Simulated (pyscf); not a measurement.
# Cycloaddition: `[F][CH]=[CH][F]` + `[F][C][F]` [singlet] -> `[F][CH]1[CH]([F])[C]1([F])[F]`

Gas phase, singlet surface, charge 0. Bonds broken: none. Bonds formed: C2–C8, C3–C8. Single points on ωB97X-D3(BJ)/def2-SVP structures (PySCF, gas phase).

Transition state (Å):

```xyz
9

F     -0.5042    -1.4952     0.8463
C     -1.1672    -0.3844     0.5675
C     -1.4549    -0.0517    -0.7298
F     -1.5793    -1.0119    -1.6534
H     -1.2469     0.3310     1.3900
H     -2.0785     0.8336    -0.8933
F      1.2013    -0.1179    -0.7281
C      0.2142     0.6584    -1.1368
F      0.3851     1.8229    -0.5223
```

One imaginary mode, 478i cm⁻¹; descent along it reached the two sides named, in the forms told below.

```csv
bond,change,reactant side (Å),saddle,product side
C2–C8,forms,3.4,2.429,1.494
C3–C8,forms,3.5,1.859,1.494
```

The saddle has its two CHF fluorines cis, so it joins the cis alkene to the cis ring. The energies below are instead for the trans alkene and the trans ring, which this saddle doesn't link directly.

Electronic energies relative to the separated reactants (eV):

```json
[
 {"level": "ωB97X-D3(BJ)/def2-TZVP", "barrier": "0.56", "reaction energy": "-1.93", "reverse barrier": "2.49"},
 {"level": "PBE/def2-TZVP", "barrier": "0.03", "reaction energy": "-1.87", "reverse barrier": "1.90"},
 {"level": "r²SCAN/def2-TZVP", "barrier": "0.00", "reaction energy": "-1.98", "reverse barrier": "1.97"},
 {"level": "B3LYP-D3(BJ)/def2-TZVP", "barrier": "0.33", "reaction energy": "-1.70", "reverse barrier": "2.03"},
 {"level": "PBE0-D3(BJ)/def2-TZVP", "barrier": "0.19", "reaction energy": "-2.13", "reverse barrier": "2.32"},
 {"level": "M06-2X/def2-TZVP", "barrier": "0.43", "reaction energy": "-1.94", "reverse barrier": "2.37"},
 {"level": "ωB97M-D3(BJ)/def2-TZVP", "barrier": "0.60", "reaction energy": "-1.73", "reverse barrier": "2.32"},
 {"level": "HF/def2-TZVP", "barrier": "1.35", "reaction energy": "-1.39", "reverse barrier": "2.74"}
]
```

With ωB97M-D3(BJ)/def2-TZVP energies and thermal terms (ideal gas, 1 atm, RRHO with modes under 100 cm⁻¹ raised to 100, one conformer, R ln 2 for chiral ones without a mode under 150 cm⁻¹), in eV:

| T (K) | ΔH‡ | ΔG‡ | ΔH | ΔG |
|---|---|---|---|---|
| 298 | 0.63 | 1.14 | -1.60 | -1.04 |
| 600 | 0.65 | 1.65 | -1.58 | -0.49 |
| 900 | 0.67 | 2.14 | -1.54 | +0.05 |
| 1200 | 0.70 | 2.63 | -1.50 | +0.58 |

On the product side the descent ends in the cis ring (no frequency run), 0.11 eV over the trans ring and 2.37 eV under the saddle at ωB97X-D3(BJ)/def2-TZVP. F–CH=CH–F lies 0.48 eV over its isomer H₂C=C(F)–F (electronic energy, ωB97M-D3(BJ)/def2-TZVP). cyclic C₃H₂F₄ (SMILES FC1C(F)C1(F)F) lies 0.74 eV over its isomer F–CH=C(F)–CH(F)–F (electronic energy, ωB97M-D3(BJ)/def2-TZVP). One saddle was located; it need not be the lowest between these sides. A restricted solution here is unstable towards spin polarisation, so biradical character is likely and single-reference numbers are less safe.
